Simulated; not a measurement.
`[SH][Mg][SH]` + `N=C(O)Cl` → `[SH][Mg][Cl]` + `N=C(O)S`  (formal exchange of groups at a Mg–S bond)

Gas-phase electronic energies from the program, PBE0-D4/def2-TZVP geometries. CCSD(T)/CBS adds triple-zeta CCSD(T) − MP2 to the extrapolated MP2 energy (def2 sets, frozen cores). DFT in def2-TZVPP. HSE06 is defined as in plane-wave codes. For Mg outer-core shells are correlated without core-valence functions, which leaves a few kJ/mol of doubt a bond. Each species was taken in one conformer, which may not be the lowest.

`[SH][Mg][SH]`:

```xyz
5

S     1.051    0.309    2.041
Mg   -0.004   -0.347    0.124
S    -1.060   -1.032   -1.782
H     1.933    1.068    1.366
H    -1.920    0.002   -1.749
```

`N=C(O)Cl`:

```xyz
6

N     0.759   -0.776    0.033
C    -0.046    0.180    0.071
O    -1.190    0.208   -0.606
Cl    0.132    1.647    0.984
H     1.578   -0.630    0.610
H    -1.234   -0.628   -1.092
```

`[SH][Mg][Cl]`:

```xyz
4

S    -1.075    0.721    1.102
Mg    0.675   -0.133   -0.078
Cl    2.365   -0.942   -1.187
H    -1.964    0.354    0.162
```

`N=C(O)S`:

```xyz
7

N    -0.017   -0.776    0.870
C    -0.214   -0.030   -0.125
O    -1.336   -0.128   -0.852
S     0.781    1.249   -0.838
H     0.864   -0.610    1.339
H    -1.858   -0.832   -0.441
H     1.779    1.127    0.048
```

```
             level  ΔE (kJ/mol)
         revPBE-D4        -76.7
      CAM-B3LYP-D4        -84.2
            revPBE        -74.0
              PBE0        -77.9
             HSE06        -77.8
  CCSD(T)/def2-SVP        -82.4
CCSD(T)/def2-TZVPP        -80.2
    CCSD/CBS(def2)        -84.8
```

Question: What does CCSD(T)/CBS give? (Best estimate.)

Answer: the program gave: -82.9 kJ/mol. The listed levels differ from it by 6.2, -1.3, 8.9, 5.0, 5.1, 0.5, 2.7, -1.9 kJ/mol.

Largest T1 diagnostic among the species: 0.014.

Leaving LDA and LC-ωPBE aside and taking each functional with its dispersion term where it has one, the values, not all of them listed here, spread over 12.8 kJ/mol, from BHLYP-D4 to PBE-D4. In def2-TZVPP, CCSD(T) changes the Hartree–Fock value by +11.5 kJ/mol (the triples alone add +1.9 kJ/mol) and MP2 changes it by +9.7 kJ/mol.

CCSD(T)/CBS has its own doubt, a few kJ/mol and more with outer-core shells, so smaller differences from it don't rank the levels.

Wall times of runs on species here (4 to 7 atoms): CCSD(T)/def2-SVP single point (4 runs), 0.4 to 2.4 s each; revPBE-D4/def2-TZVPP single point (4 runs), 0.55 to 2.1 s each; BHLYP-D4/def2-TZVPP single point (4 runs), 0.9 to 2.5 s each; CAM-B3LYP-D4/def2-TZVPP single point (4 runs), 0.95 to 3.1 s each; PBE0-D4/def2-TZVP relaxation (4 runs), 5 to 21 s each; PBE0-D4/def2-TZVP vibrational analysis (4 runs), 15 to 88 s each. They ran on 2 to 4 threads of AMD EPYC 7R43 or Arm Neoverse V1 (where recorded). Some hosts were shared with other jobs. The program was a development build.
